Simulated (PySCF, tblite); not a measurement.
# C₅H₄O: diradical character, part 2 of 4

tblite 0.8.0 and PySCF 2.14.0. Atoms count from 0. Earlier steps stand in the parts before.

## 9. Diradical character: BHandHLYP/def2-SVP, geometry of multiplicity 3

What the job is given:

```
{"job": {"kind": "bs", "xc": "BHandHLYP", "basis": "def2-SVP", "rks": true, "grid": 1}, "charge": 0, "high_spin_multiplicity": 3}
C     -1.201788    -1.045670     0.144358
C     -1.578046     0.345418     0.179703
C     -0.401878     1.042560     0.278321
C      0.680336     0.071838     0.300955
O      1.950604     0.457941     0.389191
C      0.165971    -1.242223     0.217114
H     -2.587679     0.750458     0.137166
H     -0.261355     2.121842     0.332202
H      2.524133    -0.317885     0.393393
H      0.727466    -2.174969     0.211242
```

With the program's defaults for keys left out, this is: BHandHLYP/def2-SVP high-spin, broken-symmetry and restricted single points, gas phase.

Output:

```text
high-spin state, multiplicity 3
final grid: 40968 points
cycle   1  E = -267.6507715640  dE = -1.395e-02  |g| = 4.632e-02  |ddm| = 4.786e-01
cycle   2  E = -267.6527680018  dE = -1.996e-03  |g| = 3.278e-02  |ddm| = 1.092e-01
cycle   3  E = -267.6536219612  dE = -8.540e-04  |g| = 1.324e-02  |ddm| = 4.152e-02
cycle   4  E = -267.6541586023  dE = -5.366e-04  |g| = 9.169e-03  |ddm| = 4.569e-02
cycle   5  E = -267.6543990062  dE = -2.404e-04  |g| = 4.825e-03  |ddm| = 3.024e-02
cycle   6  E = -267.6545190817  dE = -1.201e-04  |g| = 2.838e-03  |ddm| = 2.433e-02
cycle   7  E = -267.6545729445  dE = -5.386e-05  |g| = 2.528e-03  |ddm| = 1.531e-02
cycle   8  E = -267.6546102051  dE = -3.726e-05  |g| = 1.363e-03  |ddm| = 1.515e-02
cycle   9  E = -267.6546306043  dE = -2.040e-05  |g| = 6.450e-04  |ddm| = 1.797e-02
cycle  10  E = -267.6546315394  dE = -9.351e-07  |g| = 3.563e-04  |ddm| = 2.490e-03
cycle  11  E = -267.6546319127  dE = -3.733e-07  |g| = 1.119e-04  |ddm| = 2.472e-03
cycle  12  E = -267.6546319309  dE = -1.815e-08  |g| = 6.312e-05  |ddm| = 4.344e-04
cycle  13  E = -267.6546319347  dE = -3.790e-09  |g| = 1.896e-05  |ddm| = 1.615e-04
converged SCF energy = -267.6546319347

broken-symmetry state, M_S = 0, start: spins of the second site flipped
final grid: 40968 points
cycle   1  E = -267.6432890139  dE = -4.915e-03  |g| = 2.013e-02  |ddm| = 1.817e-01
cycle   2  E = -267.6439560253  dE = -6.670e-04  |g| = 1.102e-02  |ddm| = 5.499e-02
cycle   3  E = -267.6441330784  dE = -1.771e-04  |g| = 8.004e-03  |ddm| = 2.401e-02
cycle   4  E = -267.6442491496  dE = -1.161e-04  |g| = 2.676e-03  |ddm| = 2.173e-02
cycle   5  E = -267.6442792347  dE = -3.009e-05  |g| = 2.150e-03  |ddm| = 1.109e-02
cycle   6  E = -267.6442945940  dE = -1.536e-05  |g| = 1.258e-03  |ddm| = 7.746e-03
cycle   7  E = -267.6443029425  dE = -8.349e-06  |g| = 1.008e-03  |ddm| = 5.231e-03
cycle   8  E = -267.6443135111  dE = -1.057e-05  |g| = 7.026e-04  |ddm| = 8.918e-03
cycle   9  E = -267.6443189668  dE = -5.456e-06  |g| = 3.440e-04  |ddm| = 8.543e-03
cycle  10  E = -267.6443199350  dE = -9.681e-07  |g| = 1.766e-04  |ddm| = 3.526e-03
cycle  11  E = -267.6443201339  dE = -1.989e-07  |g| = 7.220e-05  |ddm| = 1.946e-03
cycle  12  E = -267.6443201474  dE = -1.346e-08  |g| = 4.065e-05  |ddm| = 3.306e-04
cycle  13  E = -267.6443201515  dE = -4.104e-09  |g| = 2.368e-05  |ddm| = 1.372e-04
converged SCF energy = -267.6443201515

<S^2> high spin = 2.0401, broken symmetry = 1.0148
E(HS) - E(BS) = -2263.17 cm-1
J_noodleman = 2263.17 cm-1
J_unprojected = 1131.59 cm-1
J_yamaguchi = 2207.34 cm-1

restricted closed-shell singlet
final grid: 40968 points
cycle   1  E = -267.4989275399  dE =  3.913e-02  |g| = 6.119e-01  |ddm| = 2.161e+00
cycle   2  E = -267.3800184879  dE =  1.189e-01  |g| = 8.979e-01  |ddm| = 1.999e+00
cycle   3  E = -267.6014573318  dE = -2.214e-01  |g| = 7.414e-02  |ddm| = 1.052e+00
cycle   4  E = -267.6026042329  dE = -1.147e-03  |g| = 2.911e-02  |ddm| = 1.048e-01
cycle   5  E = -267.6028345919  dE = -2.304e-04  |g| = 2.729e-03  |ddm| = 3.339e-02
cycle   6  E = -267.6028395886  dE = -4.997e-06  |g| = 1.932e-03  |ddm| = 7.711e-03
cycle   7  E = -267.6028412096  dE = -1.621e-06  |g| = 6.834e-04  |ddm| = 3.579e-03
cycle   8  E = -267.6028418116  dE = -6.020e-07  |g| = 4.902e-04  |ddm| = 2.438e-03
cycle   9  E = -267.6028421631  dE = -3.515e-07  |g| = 3.026e-04  |ddm| = 1.974e-03
cycle  10  E = -267.6028425261  dE = -3.630e-07  |g| = 2.011e-04  |ddm| = 2.647e-03
cycle  11  E = -267.6028427723  dE = -2.462e-07  |g| = 1.957e-04  |ddm| = 1.916e-03
cycle  12  E = -267.6028425565  dE =  2.158e-07  |g| = 1.945e-04  |ddm| = 1.686e-03
cycle  13  E = -267.6028414032  dE =  1.153e-06  |g| = 1.686e-04  |ddm| = 9.857e-03
cycle  14  E = -267.6028387363  dE =  2.667e-06  |g| = 1.650e-04  |ddm| = 3.494e-02
cycle  15  E = -267.6028386284  dE =  1.079e-07  |g| = 1.138e-04  |ddm| = 2.699e-03
cycle  16  E = -267.6028382293  dE =  3.991e-07  |g| = 1.384e-04  |ddm| = 1.694e-02
cycle  17  E = -267.6028382204  dE =  8.947e-09  |g| = 1.931e-05  |ddm| = 3.564e-03
converged SCF energy = -267.6028382204
```

Wall time 16 s (1 thread of Arm Neoverse N1, shared host); peak memory 0.43 GiB.

In short:

| quantity | value |
| --- | --- |
| J (Yamaguchi) | 2207 cm⁻¹ |
| low less high spin, projected | 12.9 kcal/mol |
| closed shell less high spin (no spin gap: the broken-symmetry state lies far lower) | 32.5 kcal/mol |

## 10. Diradical character: LC-wPBE/def2-SVP, geometry of multiplicity 3

Settings changed since step 9:

```diff
@@ -1,2 +1,2 @@
-{"job": {"kind": "bs", "xc": "BHandHLYP", "basis": "def2-SVP", "rks": true, "grid": 1}, "charge": 0, "high_spin_multiplicity": 3}
+{"job": {"kind": "bs", "xc": "LC-wPBE", "basis": "def2-SVP", "rks": true, "grid": 1}, "charge": 0, "high_spin_multiplicity": 3}
 C     -1.201788    -1.045670     0.144358
```

Method: LC-wPBE/def2-SVP high-spin, broken-symmetry and restricted single points, gas phase.

Output:

```text
high-spin state, multiplicity 3
final grid: 40968 points
cycle   1  E = -267.6262058845  dE = -2.589e-02  |g| = 5.587e-02  |ddm| = 4.841e-01
cycle   2  E = -267.6289382397  dE = -2.732e-03  |g| = 3.307e-02  |ddm| = 1.185e-01
cycle   3  E = -267.6298916611  dE = -9.534e-04  |g| = 1.696e-02  |ddm| = 4.336e-02
cycle   4  E = -267.6305510529  dE = -6.594e-04  |g| = 1.049e-02  |ddm| = 4.473e-02
cycle   5  E = -267.6308895805  dE = -3.385e-04  |g| = 6.128e-03  |ddm| = 3.219e-02
cycle   6  E = -267.6311252213  dE = -2.356e-04  |g| = 3.474e-03  |ddm| = 3.641e-02
cycle   7  E = -267.6311964380  dE = -7.122e-05  |g| = 2.762e-03  |ddm| = 1.540e-02
cycle   8  E = -267.6312593910  dE = -6.295e-05  |g| = 1.913e-03  |ddm| = 1.752e-02
cycle   9  E = -267.6313000450  dE = -4.065e-05  |g| = 1.025e-03  |ddm| = 1.902e-02
cycle  10  E = -267.6313093677  dE = -9.323e-06  |g| = 5.924e-04  |ddm| = 9.356e-03
cycle  11  E = -267.6313115271  dE = -2.159e-06  |g| = 1.978e-04  |ddm| = 5.848e-03
cycle  12  E = -267.6313116436  dE = -1.165e-07  |g| = 8.315e-05  |ddm| = 1.144e-03
cycle  13  E = -267.6313116537  dE = -1.014e-08  |g| = 4.227e-05  |ddm| = 2.063e-04
cycle  14  E = -267.6313116563  dE = -2.634e-09  |g| = 2.138e-05  |ddm| = 1.170e-04
converged SCF energy = -267.6313116563

broken-symmetry state, M_S = 0, start: spins of the second site flipped
final grid: 40968 points
cycle   1  E = -267.6189171375  dE = -4.451e-03  |g| = 2.174e-02  |ddm| = 1.652e-01
cycle   2  E = -267.6197988510  dE = -8.817e-04  |g| = 1.099e-02  |ddm| = 5.834e-02
cycle   3  E = -267.6201376471  dE = -3.388e-04  |g| = 8.186e-03  |ddm| = 3.315e-02
cycle   4  E = -267.6202784983  dE = -1.409e-04  |g| = 3.590e-03  |ddm| = 2.023e-02
cycle   5  E = -267.6203616405  dE = -8.314e-05  |g| = 2.556e-03  |ddm| = 1.903e-02
cycle   6  E = -267.6203885782  dE = -2.694e-05  |g| = 1.945e-03  |ddm| = 8.161e-03
cycle   7  E = -267.6204223891  dE = -3.381e-05  |g| = 1.462e-03  |ddm| = 1.242e-02
cycle   8  E = -267.6204450837  dE = -2.269e-05  |g| = 1.107e-03  |ddm| = 1.136e-02
cycle   9  E = -267.6204650545  dE = -1.997e-05  |g| = 4.850e-04  |ddm| = 1.854e-02
cycle  10  E = -267.6204666866  dE = -1.632e-06  |g| = 3.108e-04  |ddm| = 4.230e-03
cycle  11  E = -267.6204671540  dE = -4.673e-07  |g| = 1.248e-04  |ddm| = 2.741e-03
cycle  12  E = -267.6204672260  dE = -7.206e-08  |g| = 6.344e-05  |ddm| = 8.413e-04
cycle  13  E = -267.6204672338  dE = -7.759e-09  |g| = 2.443e-05  |ddm| = 1.973e-04
converged SCF energy = -267.6204672338

<S^2> high spin = 2.0401, broken symmetry = 1.0129
E(HS) - E(BS) = -2380.08 cm-1
J_noodleman = 2380.08 cm-1
J_unprojected = 1190.04 cm-1
J_yamaguchi = 2317.17 cm-1

restricted closed-shell singlet
final grid: 40968 points
cycle   1  E = -267.5146298092  dE = -6.747e-03  |g| = 4.742e-01  |ddm| = 1.754e+00
cycle   2  E = -267.5007037538  dE =  1.393e-02  |g| = 5.290e-01  |ddm| = 1.171e+00
cycle   3  E = -267.5717556443  dE = -7.105e-02  |g| = 4.011e-02  |ddm| = 5.806e-01
cycle   4  E = -267.5721379536  dE = -3.823e-04  |g| = 1.195e-02  |ddm| = 4.444e-02
cycle   5  E = -267.5722040411  dE = -6.609e-05  |g| = 4.239e-03  |ddm| = 2.143e-02
cycle   6  E = -267.5722178732  dE = -1.383e-05  |g| = 2.518e-03  |ddm| = 8.082e-03
cycle   7  E = -267.5722313102  dE = -1.344e-05  |g| = 1.663e-03  |ddm| = 1.151e-02
cycle   8  E = -267.5722361952  dE = -4.885e-06  |g| = 8.083e-04  |ddm| = 6.854e-03
cycle   9  E = -267.5722381566  dE = -1.961e-06  |g| = 3.470e-04  |ddm| = 5.684e-03
cycle  10  E = -267.5722384445  dE = -2.879e-07  |g| = 1.636e-04  |ddm| = 2.153e-03
cycle  11  E = -267.5722385259  dE = -8.141e-08  |g| = 1.268e-04  |ddm| = 8.663e-04
cycle  12  E = -267.5722385875  dE = -6.162e-08  |g| = 1.241e-04  |ddm| = 6.702e-04
cycle  13  E = -267.5722386255  dE = -3.797e-08  |g| = 1.251e-04  |ddm| = 4.116e-04
cycle  14  E = -267.5722385470  dE =  7.852e-08  |g| = 1.230e-04  |ddm| = 8.554e-04
cycle  15  E = -267.5722378059  dE =  7.411e-07  |g| = 9.185e-05  |ddm| = 9.980e-03
cycle  16  E = -267.5722372512  dE =  5.547e-07  |g| = 6.770e-05  |ddm| = 1.551e-02
cycle  17  E = -267.5722372267  dE =  2.452e-08  |g| = 2.806e-05  |ddm| = 2.379e-03
cycle  18  E = -267.5722372184  dE =  8.326e-09  |g| = 5.439e-06  |ddm| = 2.132e-03
converged SCF energy = -267.5722372184
```

Wall time 34 s (1 thread of Arm Neoverse N1, shared host); peak memory 0.46 GiB.

From this job:

```
                                                                           quantity          value
                                                                      J (Yamaguchi)      2317 cm⁻¹
                                                      low less high spin, projected  13.5 kcal/mol
closed shell less high spin (no spin gap: the broken-symmetry state lies far lower)  37.1 kcal/mol
```

## 11. Diradical character: HF/6-31G in tetrahydrofuran, geometry of multiplicity 3

Settings changed since step 10:

```diff
@@ -1,2 +1,2 @@
-{"job": {"kind": "bs", "xc": "LC-wPBE", "basis": "def2-SVP", "rks": true, "grid": 1}, "charge": 0, "high_spin_multiplicity": 3}
+{"job": {"kind": "bs", "xc": "HF", "basis": "6-31G", "rks": true, "grid": 1, "solvent": "tetrahydrofuran", "x2c": false}, "charge": 0, "high_spin_multiplicity": 3}
 C     -1.201788    -1.045670     0.144358
```

Method: HF/6-31G high-spin, broken-symmetry and restricted single points, IEF-PCM tetrahydrofuran.

Output:

```text
high-spin state, multiplicity 3
final grid: 40968 points
cycle   1  E = -266.1831951092  dE =  1.822e+00  |g| = 3.667e-01  |ddm| = 2.351e+00
cycle   2  E = -266.2782379813  dE = -9.504e-02  |g| = 1.703e-01  |ddm| = 6.620e-01
cycle   3  E = -266.2965144608  dE = -1.828e-02  |g| = 6.920e-02  |ddm| = 2.443e-01
cycle   4  E = -266.3033873948  dE = -6.873e-03  |g| = 3.296e-02  |ddm| = 1.377e-01
cycle   5  E = -266.3061412573  dE = -2.754e-03  |g| = 2.406e-02  |ddm| = 7.849e-02
cycle   6  E = -266.3085871010  dE = -2.446e-03  |g| = 1.250e-02  |ddm| = 1.091e-01
cycle   7  E = -266.3094029975  dE = -8.159e-04  |g| = 5.239e-03  |ddm| = 7.960e-02
cycle   8  E = -266.3094998788  dE = -9.688e-05  |g| = 2.582e-03  |ddm| = 2.445e-02
cycle   9  E = -266.3095256561  dE = -2.578e-05  |g| = 1.787e-03  |ddm| = 1.024e-02
cycle  10  E = -266.3095397595  dE = -1.410e-05  |g| = 1.697e-03  |ddm| = 5.520e-03
[... 15 cycles left out ...]
cycle  26  E = -266.3095893449  dE = -1.221e-04  |g| = 2.050e-03  |ddm| = 4.847e-02
cycle  27  E = -266.3093114825  dE =  2.779e-04  |g| = 2.222e-03  |ddm| = 1.167e-01
cycle  28  E = -266.3092351217  dE =  7.636e-05  |g| = 2.698e-03  |ddm| = 3.355e-02
cycle  29  E = -266.3089836072  dE =  2.515e-04  |g| = 4.120e-03  |ddm| = 9.162e-02
cycle  30  E = -266.3090591381  dE = -7.553e-05  |g| = 3.296e-03  |ddm| = 2.275e-02
cycle  31  E = -266.3087491386  dE =  3.100e-04  |g| = 5.333e-03  |ddm| = 7.874e-02
cycle  32  E = -266.3092022453  dE = -4.531e-04  |g| = 2.011e-03  |ddm| = 1.320e-01
cycle  33  E = -266.3089718249  dE =  2.304e-04  |g| = 3.331e-03  |ddm| = 8.068e-02
cycle  34  E = -266.3091471205  dE = -1.753e-04  |g| = 2.320e-03  |ddm| = 5.833e-02
cycle  35  E = -266.3093131167  dE = -1.660e-04  |g| = 1.689e-03  |ddm| = 7.150e-02
SCF not converged, last energy = -266.3093131167
restart with level shift 0.3
final grid: 40968 points
cycle   1  E = -266.3093178824  dE = -4.766e-06  |g| = 1.364e-03  |ddm| = 2.492e-03
cycle   2  E = -266.3093220984  dE = -4.216e-06  |g| = 1.344e-03  |ddm| = 1.926e-03
cycle   3  E = -266.3093262391  dE = -4.141e-06  |g| = 1.336e-03  |ddm| = 1.870e-03
cycle   4  E = -266.3093326726  dE = -6.433e-06  |g| = 1.325e-03  |ddm| = 2.926e-03
cycle   5  E = -266.3093440823  dE = -1.141e-05  |g| = 1.305e-03  |ddm| = 5.242e-03
cycle   6  E = -266.3093507054  dE = -6.623e-06  |g| = 1.310e-03  |ddm| = 2.959e-03
cycle   7  E = -266.3093489973  dE =  1.708e-06  |g| = 1.353e-03  |ddm| = 1.073e-03
cycle   8  E = -266.3093480284  dE =  9.689e-07  |g| = 1.362e-03  |ddm| = 4.614e-04
cycle   9  E = -266.3093469380  dE =  1.090e-06  |g| = 1.364e-03  |ddm| = 5.006e-04
cycle  10  E = -266.3093461730  dE =  7.650e-07  |g| = 1.363e-03  |ddm| = 3.427e-04
...
cycle  60  E = -266.3093878009  dE = -5.417e-05  |g| = 1.755e-03  |ddm| = 2.601e-02
cycle  61  E = -266.3092811710  dE =  1.066e-04  |g| = 2.922e-03  |ddm| = 4.885e-02
cycle  62  E = -266.3092934164  dE = -1.225e-05  |g| = 1.471e-03  |ddm| = 6.648e-03
cycle  63  E = -266.3093034811  dE = -1.006e-05  |g| = 1.316e-03  |ddm| = 4.909e-03
cycle  64  E = -266.3092569592  dE =  4.652e-05  |g| = 1.965e-03  |ddm| = 2.114e-02
cycle  65  E = -266.3092950699  dE = -3.811e-05  |g| = 1.390e-03  |ddm| = 1.822e-02
cycle  66  E = -266.3092363285  dE =  5.874e-05  |g| = 2.204e-03  |ddm| = 2.693e-02
cycle  67  E = -266.3093611876  dE = -1.249e-04  |g| = 2.954e-03  |ddm| = 6.295e-02
cycle  68  E = -266.3094858686  dE = -1.247e-04  |g| = 3.631e-03  |ddm| = 5.688e-02
cycle  69  E = -266.3094142594  dE =  7.161e-05  |g| = 2.334e-03  |ddm| = 4.104e-02
cycle  70  E = -266.3092865067  dE =  1.278e-04  |g| = 3.888e-03  |ddm| = 5.391e-02
SCF not converged, last energy = -266.3092865067

broken-symmetry state, M_S = 0, start: spins of the second site flipped
final grid: 40968 points
cycle   1  E = -266.2790584605  dE = -1.083e-02  |g| = 3.878e-02  |ddm| = 2.465e-01
cycle   2  E = -266.2820098401  dE = -2.951e-03  |g| = 2.268e-02  |ddm| = 8.374e-02
cycle   3  E = -266.2836069681  dE = -1.597e-03  |g| = 1.133e-02  |ddm| = 7.538e-02
cycle   4  E = -266.2839811177  dE = -3.741e-04  |g| = 6.090e-03  |ddm| = 3.846e-02
cycle   5  E = -266.2841109515  dE = -1.298e-04  |g| = 2.920e-03  |ddm| = 2.724e-02
cycle   6  E = -266.2841420510  dE = -3.110e-05  |g| = 1.942e-03  |ddm| = 1.184e-02
cycle   7  E = -266.2841601183  dE = -1.807e-05  |g| = 1.428e-03  |ddm| = 9.159e-03
cycle   8  E = -266.2841720406  dE = -1.192e-05  |g| = 1.302e-03  |ddm| = 6.095e-03
cycle   9  E = -266.2841815129  dE = -9.472e-06  |g| = 1.233e-03  |ddm| = 4.941e-03
cycle  10  E = -266.2841927764  dE = -1.126e-05  |g| = 1.217e-03  |ddm| = 5.856e-03
[... 15 cycles left out ...]
cycle  26  E = -266.2839999838  dE =  1.918e-05  |g| = 1.048e-03  |ddm| = 1.620e-02
cycle  27  E = -266.2839472992  dE =  5.268e-05  |g| = 1.150e-03  |ddm| = 4.571e-02
cycle  28  E = -266.2839837462  dE = -3.645e-05  |g| = 1.049e-03  |ddm| = 3.167e-02
cycle  29  E = -266.2840035417  dE = -1.980e-05  |g| = 1.155e-03  |ddm| = 1.734e-02
cycle  30  E = -266.2839827886  dE =  2.075e-05  |g| = 1.062e-03  |ddm| = 1.814e-02
cycle  31  E = -266.2839649219  dE =  1.787e-05  |g| = 1.134e-03  |ddm| = 1.548e-02
cycle  32  E = -266.2839023334  dE =  6.259e-05  |g| = 1.314e-03  |ddm| = 5.114e-02
cycle  33  E = -266.2841285144  dE = -2.262e-04  |g| = 1.597e-03  |ddm| = 1.748e-01
cycle  34  E = -266.2840142708  dE =  1.142e-04  |g| = 1.391e-03  |ddm| = 8.079e-02
cycle  35  E = -266.2839554541  dE =  5.882e-05  |g| = 1.859e-03  |ddm| = 4.930e-02
SCF not converged, last energy = -266.2839554541
restart with level shift 0.3
final grid: 40968 points
cycle   1  E = -266.2767693258  dE = -8.540e-03  |g| = 4.695e-02  |ddm| = 1.969e-01
cycle   2  E = -266.2801421365  dE = -3.373e-03  |g| = 3.160e-02  |ddm| = 8.338e-02
cycle   3  E = -266.2827376806  dE = -2.596e-03  |g| = 1.693e-02  |ddm| = 8.256e-02
cycle   4  E = -266.2837267277  dE = -9.890e-04  |g| = 8.814e-03  |ddm| = 5.589e-02
cycle   5  E = -266.2839988540  dE = -2.721e-04  |g| = 5.206e-03  |ddm| = 2.921e-02
cycle   6  E = -266.2841041947  dE = -1.053e-04  |g| = 2.855e-03  |ddm| = 2.095e-02
cycle   7  E = -266.2841363595  dE = -3.216e-05  |g| = 1.743e-03  |ddm| = 1.160e-02
cycle   8  E = -266.2841480443  dE = -1.168e-05  |g| = 1.281e-03  |ddm| = 6.108e-03
cycle   9  E = -266.2841550842  dE = -7.040e-06  |g| = 1.084e-03  |ddm| = 4.031e-03
cycle  10  E = -266.2841607709  dE = -5.687e-06  |g| = 1.036e-03  |ddm| = 3.190e-03
...
cycle  60  E = -266.2839773216  dE =  1.777e-05  |g| = 1.248e-03  |ddm| = 1.611e-02
cycle  61  E = -266.2839620688  dE =  1.525e-05  |g| = 1.408e-03  |ddm| = 1.314e-02
cycle  62  E = -266.2839596138  dE =  2.455e-06  |g| = 9.656e-04  |ddm| = 3.186e-03
cycle  63  E = -266.2839440696  dE =  1.554e-05  |g| = 1.381e-03  |ddm| = 1.304e-02
cycle  64  E = -266.2839509717  dE = -6.902e-06  |g| = 7.374e-04  |ddm| = 5.923e-03
cycle  65  E = -266.2839781750  dE = -2.720e-05  |g| = 1.514e-03  |ddm| = 2.697e-02
cycle  66  E = -266.2840004926  dE = -2.232e-05  |g| = 1.462e-03  |ddm| = 1.925e-02
cycle  67  E = -266.2839794678  dE =  2.102e-05  |g| = 1.335e-03  |ddm| = 2.184e-02
cycle  68  E = -266.2840232983  dE = -4.383e-05  |g| = 2.235e-03  |ddm| = 4.389e-02
cycle  69  E = -266.2840245855  dE = -1.287e-06  |g| = 8.309e-04  |ddm| = 7.238e-03
cycle  70  E = -266.2840318187  dE = -7.233e-06  |g| = 8.508e-04  |ddm| = 5.700e-03
SCF not converged, last energy = -266.2840318187

<S^2> high spin = 2.1806, broken symmetry = 1.0655
E(HS) - E(BS) = -5542.76 cm-1
J_noodleman = 5542.76 cm-1
J_unprojected = 2771.38 cm-1
J_yamaguchi = 4970.37 cm-1

restricted closed-shell singlet
final grid: 40968 points
cycle   1  E = -266.2219319268  dE = -3.510e-02  |g| = 1.982e-01  |ddm| = 9.082e-01
cycle   2  E = -266.2297580843  dE = -7.826e-03  |g| = 1.104e-01  |ddm| = 3.396e-01
cycle   3  E = -266.2331426055  dE = -3.385e-03  |g| = 1.371e-02  |ddm| = 1.309e-01
cycle   4  E = -266.2333073343  dE = -1.647e-04  |g| = 8.245e-03  |ddm| = 3.301e-02
cycle   5  E = -266.2333758439  dE = -6.851e-05  |g| = 3.109e-03  |ddm| = 2.429e-02
cycle   6  E = -266.2334008948  dE = -2.505e-05  |g| = 2.037e-03  |ddm| = 1.333e-02
cycle   7  E = -266.2334111021  dE = -1.021e-05  |g| = 1.242e-03  |ddm| = 8.659e-03
cycle   8  E = -266.2334170330  dE = -5.931e-06  |g| = 3.628e-04  |ddm| = 1.115e-02
cycle   9  E = -266.2334172797  dE = -2.467e-07  |g| = 1.610e-04  |ddm| = 1.866e-03
cycle  10  E = -266.2334173213  dE = -4.152e-08  |g| = 6.851e-05  |ddm| = 8.733e-04
cycle  11  E = -266.2334173276  dE = -6.377e-09  |g| = 2.228e-05  |ddm| = 3.683e-04
converged SCF energy = -266.2334173276
```

Wall time 12 s (1 thread of Arm Neoverse N1, shared host); peak memory 0.47 GiB.

Diagnosis: the SCF of the high-spin and the broken-symmetry state did not converge, so J is no result here.

## 12. Diradical character: CASSCF and SC-NEVPT2/def2-SVPD (6,6), geometry of multiplicity 3

Settings changed since step 11:

```diff
@@ -1,2 +1,2 @@
-{"job": {"kind": "bs", "xc": "HF", "basis": "6-31G", "rks": true, "grid": 1, "solvent": "tetrahydrofuran", "x2c": false}, "charge": 0, "high_spin_multiplicity": 3}
+{"job": {"kind": "cas", "basis": "def2-SVPD", "active": "natural", "max": 6, "thr": 0.006, "orbitals": "low", "x2c": false}, "charge": 0, "high_spin_multiplicity": 3}
 C     -1.201788    -1.045670     0.144358
```

With the program's defaults for keys left out, this is: CASSCF and SC-NEVPT2/def2-SVPD spin states, gas phase.

Output:

```text
start orbitals: natural orbitals of the high-spin HF determinant (converged)
active space: 6 electrons in 6 orbitals, 18 closed; orbitals optimised for multiplicities 1
macro   0  E = -266.2262073443  dE =  0.000e+00  |g| = 1.919e-01
macro   1  E = -266.2357996630  dE = -9.592e-03  |g| = 5.461e-02
macro   2  E = -266.2367336201  dE = -9.340e-04  |g| = 2.630e-02
macro   3  E = -266.2368489770  dE = -1.154e-04  |g| = 8.329e-03
macro   4  E = -266.2368680744  dE = -1.910e-05  |g| = 4.285e-03
macro   5  E = -266.2368713809  dE = -3.306e-06  |g| = 2.178e-03
macro   6  E = -266.2368722764  dE = -8.955e-07  |g| = 7.171e-04
macro   7  E = -266.2368724738  dE = -1.974e-07  |g| = 3.058e-04
macro   8  E = -266.2368724946  dE = -2.078e-08  |g| = 1.267e-04
CASSCF converged, mean energy = -266.2368724946
2S+1 = 3  root 0  E(CAS) = -266.25715761  E(NEVPT2) = -267.03470796  occupations 1.938 1.897 1.013 1.000 0.084 0.068
2S+1 = 3  root 1  E(CAS) = -266.20495491  E(NEVPT2) = -266.98411153  occupations 1.922 1.827 1.037 1.000 0.115 0.100
2S+1 = 1  root 0  E(CAS) = -266.23687249  E(NEVPT2) = -267.01254146  occupations 1.936 1.899 1.011 1.000 0.083 0.071
2S+1 = 1  root 1  E(CAS) = -266.19352347  E(NEVPT2) = -266.98033976  occupations 1.932 1.857 1.029 1.000 0.106 0.077
2S+1 = 1  root 2  E(CAS) = -266.18419698  E(NEVPT2) = -266.98203489  occupations 1.922 1.855 1.842 0.245 0.073 0.063
D(spin-spin) = 0.3881 cm-1, E/D = 0.004
D(spin-orbit) = 0.0035 cm-1, D(total) = 0.3917 cm-1, E/D = 0.004
```

Wall time 18 s (1 thread of Arm Neoverse N1, shared host); peak memory 0.47 GiB.

J and the spin gap of this run are not to be taken as properties: the orbitals were optimised for multiplicity 1 alone, so the other state lies too high.

[end of part 2 of 4]
